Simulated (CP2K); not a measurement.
**BH3O2 (SMILES OBO): revPBE-D3(BJ)/TZV2P-MOLOPT-PBE-GTH (core potential)**

What is the energy change on altering one bond length of BH3O2 at revPBE-D3(BJ)/TZV2P-MOLOPT-PBE-GTH (core potential)? 

The results are computed with CP2K 2026.2.

1 further run of the same task is left out (set aside as unsound or not needed).

**1. The system as given**

BH3O2: 6 atoms, total charge 0, spin state singlet. As SMILES, `OBO`. The coordinates come from a PBE0-D4/def2-TZVP relaxation. This is one conformer, not always the lowest.

Bond lengths: O1–B2 1.356 Å, B2–O3 1.356 Å, O1–H4 0.958 Å, B2–H5 1.204 Å, O3–H6 0.958 Å. Angles: O1–B2–O3 116.8°, O1–B2–H5 121.6°, O3–B2–H5 121.6°, B2–O1–H4 112.7°, B2–O3–H6 112.7°.

**2. The energy at revPBE-D3(BJ)/TZV2P-MOLOPT-PBE-GTH (core potential)**

Contents of run.inp:

```
&GLOBAL
  PROJECT_NAME run
  RUN_TYPE ENERGY
  PRINT_LEVEL MEDIUM
&END GLOBAL

&FORCE_EVAL
  METHOD QUICKSTEP
  &DFT
    BASIS_SET_FILE_NAME BASIS_MOLOPT_UZH
    POTENTIAL_FILE_NAME POTENTIAL_UZH
    CHARGE 0
    MULTIPLICITY 1
    &QS
      METHOD GPW
      EPS_DEFAULT 1.0E-10
    &END QS
    &MGRID
      CUTOFF 400
      REL_CUTOFF 50
      NGRIDS 4
    &END MGRID
    &POISSON
      PERIODIC NONE
      POISSON_SOLVER MULTIPOLE
    &END POISSON
    &SCF
      SCF_GUESS ATOMIC
      EPS_SCF 1.0E-06
      MAX_SCF 100
      ADDED_MOS 10
      &DIAGONALIZATION
        ALGORITHM STANDARD
      &END DIAGONALIZATION
      &MIXING
        METHOD BROYDEN_MIXING
        ALPHA 0.3
        NBUFFER 8
      &END MIXING
    &END SCF
    &XC
      &XC_FUNCTIONAL
        &PBE
          PARAMETRIZATION REVPBE
        &END PBE
      &END XC_FUNCTIONAL
      &VDW_POTENTIAL
        POTENTIAL_TYPE PAIR_POTENTIAL
        &PAIR_POTENTIAL
          TYPE DFTD3(BJ)
          PARAMETER_FILE_NAME dftd3.dat
          REFERENCE_FUNCTIONAL revPBE
          R_CUTOFF 15
        &END PAIR_POTENTIAL
      &END VDW_POTENTIAL
    &END XC
    ! extra output
    &PRINT
      &MOMENTS
        PERIODIC F
        REFERENCE COM
        MAX_MOMENT 1
      &END MOMENTS
      &MO ON
        ENERGIES T
        OCCUPATION_NUMBERS T
        NDIGITS 6
        &EACH
          QS_SCF 0
        &END EACH
        ADD_LAST NUMERIC
      &END MO
      &HIRSHFELD OFF
      &END HIRSHFELD
    &END PRINT
  &END DFT
  ! structure
  &SUBSYS
    ! box in angstrom
    &CELL
      ABC [angstrom] 9.9 8.1 9.4
      PERIODIC NONE
    &END CELL
    &COORD
      O     -1.176200    -0.524500    -0.251800
      B      0.049500     0.028100    -0.072900
      O      0.580600    -0.053800     1.172500
      H     -1.494700    -0.433500    -1.150600
      H      0.637800     0.565600    -0.976100
      H      1.445200     0.354100     1.232800
    &END COORD
    &TOPOLOGY
      &CENTER_COORDINATES
      &END CENTER_COORDINATES
    &END TOPOLOGY
    &KIND O
      BASIS_SET TZV2P-MOLOPT-PBE-GTH-q6
      POTENTIAL GTH-PBE-q6
    &END KIND
    &KIND B
      BASIS_SET TZV2P-MOLOPT-PBE-GTH-q3
      POTENTIAL GTH-PBE-q3
    &END KIND
    &KIND H
      BASIS_SET TZV2P-MOLOPT-PBE-GTH-q1
      POTENTIAL GTH-PBE-q1
    &END KIND
  &END SUBSYS
&END FORCE_EVAL
```

Started as:

```sh
$ OMP_NUM_THREADS=1 cp2k.psmp run.inp > run.out
```

Output, cut to the lines that bear on the results:

```text
CP2K| version string:                                       CP2K version 2026.2
[...]
 GLOBAL| Method name                                                        CP2K
[...]
 GLOBAL| Run type                                                         ENERGY
[...]
 DFT| Spin restricted Kohn-Sham (RKS) calculation                            RKS
 DFT| Multiplicity                                                             1
[...]
 DFT| Charge                                                                   0
[...]
 FUNCTIONAL| PBE:
[...]
 QS| Method:                                                                 GPW
[...]
 QS| Density cutoff [a.u.]:                                                200.0
[...]
 QS| Relative density cutoff [a.u.]:                                        25.0
[...]
                             - Atoms:                                          6
[...]
                             - Spherical basis functions:                    129
[...]
 Number of electrons:                                                         18
[...]
     1 NoMix/Diag. 0.30E+00    0.8     1.28036138       -36.4784110399 -3.65E+01
[...]
    23 Broy./Diag. 0.30E+00    0.9     0.00000027       -36.8001518775  4.07E-07
  *** SCF run converged in    23 steps ***
[...]
  Overlap energy of the core charge distribution:               0.00000316302740
  Self energy of the core charge distribution:                -93.35664705295390
  Core Hamiltonian energy:                                     27.50069473403784
  Hartree energy:                                              38.32575696089890
  Exchange-correlation energy:                                 -9.26407548927504
  Dispersion energy:                                           -0.00588419319514
  Total energy:                                               -36.80015187745995
[...]
                     Mulliken Population Analysis
 #  Atom  Element  Kind  Atomic population                           Net charge
       1     O        1          6.323768                             -0.323768
       2     B        2          2.359693                              0.640307
       3     O        1          6.324405                             -0.324405
       4     H        3          0.962877                              0.037123
       5     H        3          1.066630                             -0.066630
       6     H        3          0.962627                              0.037373
 # Total charge                             18.000000                 -0.000000
[...]
  Dipole moment [Debye]
    X=  0.1012920E+01 Y=  0.9343665E+00 Z= -0.1560565E+01  Total=      2.0819250
 ENERGY| Total FORCE_EVAL ( QS ) energy [hartree]            -36.800151877459953
[...]
```

Wall time 24 s (1 thread of Arm Neoverse V2, shared host); peak memory 1.1 GiB.

**3. The distorted shape at the same level**

Contents of qs.inp:

```
&GLOBAL
  PROJECT qs
  RUN_TYPE ENERGY
  PRINT_LEVEL MEDIUM
&END GLOBAL

&FORCE_EVAL
  METHOD QUICKSTEP
  &DFT
    BASIS_SET_FILE_NAME BASIS_MOLOPT_UZH
    POTENTIAL_FILE_NAME POTENTIAL_UZH
    # Quickstep
    &QS
      METHOD GPW
      EPS_DEFAULT 1.0E-10
    &END QS
    &MGRID
      CUTOFF 400
      REL_CUTOFF 50
      NGRIDS 4
    &END MGRID
    # isolated system
    &POISSON
      PERIODIC NONE
      POISSON_SOLVER MULTIPOLE
    &END POISSON
    # SCF settings
    &SCF
      SCF_GUESS ATOMIC
      EPS_SCF 1.0E-06
      MAX_SCF 100
      ADDED_MOS 10
      &DIAGONALIZATION
        ALGORITHM STANDARD
      &END DIAGONALIZATION
      &MIXING
        METHOD PULAY_MIXING
        ALPHA 0.2
        NBUFFER 4
      &END MIXING
    &END SCF
    # exchange and correlation
    &XC
      &XC_FUNCTIONAL
        &PBE
          PARAMETRIZATION REVPBE
        &END PBE
      &END XC_FUNCTIONAL
      &VDW_POTENTIAL
        POTENTIAL_TYPE PAIR_POTENTIAL
        &PAIR_POTENTIAL
          TYPE DFTD3(BJ)
          PARAMETER_FILE_NAME dftd3.dat
          REFERENCE_FUNCTIONAL revPBE
          R_CUTOFF 15
        &END PAIR_POTENTIAL
      &END VDW_POTENTIAL
    &END XC
    &PRINT
      &MOMENTS
        PERIODIC F
        REFERENCE COM
        MAX_MOMENT 1
      &END MOMENTS
      &MO ON
        ENERGIES T
        OCCUPATION_NUMBERS T
        NDIGITS 6
        &EACH
          QS_SCF 0
        &END EACH
        ADD_LAST NUMERIC
      &END MO
      &HIRSHFELD OFF
      &END HIRSHFELD
    &END PRINT
  &END DFT
  &SUBSYS
    &CELL
      ABC 10.3 8.3 9.4
      PERIODIC NONE
    &END CELL
    &COORD
      O     -1.543939    -0.690293    -0.305474
      B      0.049500     0.028100    -0.072900
      O      0.580600    -0.053800     1.172500
      H     -1.862439    -0.599293    -1.204274
      H      0.637800     0.565600    -0.976100
      H      1.445200     0.354100     1.232800
    &END COORD
    &TOPOLOGY
      &CENTER_COORDINATES
      &END CENTER_COORDINATES
    &END TOPOLOGY
    &KIND O
      BASIS_SET TZV2P-MOLOPT-PBE-GTH-q6
      POTENTIAL GTH-PBE-q6
    &END KIND
    &KIND B
      BASIS_SET TZV2P-MOLOPT-PBE-GTH-q3
      POTENTIAL GTH-PBE-q3
    &END KIND
    &KIND H
      BASIS_SET TZV2P-MOLOPT-PBE-GTH-q1
      POTENTIAL GTH-PBE-q1
    &END KIND
  &END SUBSYS
&END FORCE_EVAL
```

Started as:

```sh
$ OMP_NUM_THREADS=1 cp2k.psmp -i qs.inp > qs.out 2>&1
```

Output, cut to the lines that bear on the results:

```text
CP2K| version string:                                       CP2K version 2026.2
[...]
 GLOBAL| Method name                                                        CP2K
[...]
 GLOBAL| Run type                                                         ENERGY
[...]
 DFT| Spin restricted Kohn-Sham (RKS) calculation                            RKS
 DFT| Multiplicity                                                             1
[...]
 DFT| Charge                                                                   0
[...]
 FUNCTIONAL| PBE:
[...]
 QS| Method:                                                                 GPW
[...]
 QS| Density cutoff [a.u.]:                                                200.0
[...]
 QS| Relative density cutoff [a.u.]:                                        25.0
[...]
                             - Atoms:                                          6
[...]
                             - Spherical basis functions:                    129
[...]
 Number of electrons:                                                         18
[...]
     1 NoMix/Diag. 0.20E+00    0.7     1.25309809       -36.3602401784 -3.64E+01
[...]
    25 Pulay/Diag. 0.20E+00    0.9     0.00000054       -36.7457983460  1.68E-06
  *** SCF run converged in    25 steps ***
[...]
  Overlap energy of the core charge distribution:               0.00000225853712
  Self energy of the core charge distribution:                -93.35664705295390
  Core Hamiltonian energy:                                     27.03665578223431
  Hartree energy:                                              38.70682154937101
  Exchange-correlation energy:                                 -9.12703487289368
  Dispersion energy:                                           -0.00559601032542
  Total energy:                                               -36.74579834603056
[...]
  Dipole moment [Debye]
    X=  0.2577780E+01 Y=  0.1548735E+01 Z= -0.9720654E+00  Total=      3.1604491
 ENERGY| Total FORCE_EVAL ( QS ) energy [hartree]            -36.745798346030561
[...]
```

Wall time 23 s (1 thread of Arm Neoverse V2, shared host); peak memory 0.9 GiB.

**4. Results**

Level: revPBE-D3(BJ)/TZV2P-MOLOPT-PBE-GTH (core potential).

| quantity | value |
| --- | --- |
| first shape: total energy | -36.80015 Eh |
| first shape: dipole moment | 2.08 D |
| first shape: HOMO energy | -7.51 eV |
| first shape: LUMO energy | -0.04 eV |
| first shape: HOMO–LUMO gap | 7.47 eV |
| first shape: dispersion energy | -15.45 kJ/mol |
| distorted shape: total energy | -36.74580 Eh |
| distorted shape: dipole moment | 3.16 D |
| distorted shape: HOMO energy | -6.60 eV |
| distorted shape: LUMO energy | -1.27 eV |
| distorted shape: HOMO–LUMO gap | 5.33 eV |
| distorted shape: dispersion energy | -14.69 kJ/mol |
| energy change with the O1–B2 bond stretched from 1.356 to 1.763 Å | 1.479 eV |

What this shows: With the O1–B2 bond stretched from 1.356 to 1.763 Å the energy rises by 1.48 eV (143 kJ/mol). The first shape isn't relaxed at this level, so the change isn't measured from a minimum.
